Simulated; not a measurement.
Input (CCSD(T)/aug-cc-pVDZ):

Input:
```yaml
crystal:
  periodic: [false, false, false]
  atoms:
    - {symbol: C, position_ang: [-0.01834054, -0.04095923, -1.20035978]}
    - {symbol: C, position_ang: [0.00307410, 0.01730012, 0.18214472]}
    - {symbol: N, position_ang: [0.02261523, 0.11860536, 1.35580394]}
    - {symbol: H, position_ang: [0.88544576, -0.36826819, -1.70388387]}
    - {symbol: H, position_ang: [-0.95215375, -0.32001471, -1.67745335]}
basis:
  gaussian:
    orbitals: aug-cc-pVDZ
total_charge: -1
magnetization: {spin_polarized: false}
correlation: {method: ccsd_t, electrons: outside_noble_gas}
output: {forces: true}
```

End of the output:

```
cycle   7  -12.62092635 eV  change    3.2e-4 eV  update   3.4e-4
cycle   8  -12.62086006 eV  change    6.6e-5 eV  update   1.4e-4
cycle   9  -12.62088521 eV  change   -2.5e-5 eV  update   5.7e-5
cycle  10  -12.62087322 eV  change    1.2e-5 eV  update   2.1e-5
cycle  11  -12.62085965 eV  change    1.4e-5 eV  update   7.7e-6
cycle  12  -12.62086768 eV  change   -8.0e-6 eV  update   3.6e-6
perturbative correction -0.58372110 eV, -0.0214513547 hartree
the calculation of the forces begins
Total energy: -3586.76159482 eV, -131.8110574152 hartree
Atom 0 at    -0.018341    -0.040959    -1.200360 Å, force    -0.010254     0.194159    -1.067400 eV/Å
Atom 1 at     0.003074     0.017300     0.182145 Å, force    -0.020926    -0.166619    -1.150687 eV/Å
Atom 2 at     0.022615     0.118605     1.355804 Å, force     0.044243     0.231476     2.653422 eV/Å
Atom 3 at     0.885446    -0.368268    -1.703884 Å, force     0.436776    -0.141149    -0.224043 eV/Å
Atom 4 at    -0.952154    -0.320015    -1.677453 Å, force    -0.449839    -0.117867    -0.211291 eV/Å
Dipole moment:    -0.007807    -0.198941    -0.179573 e Å
```
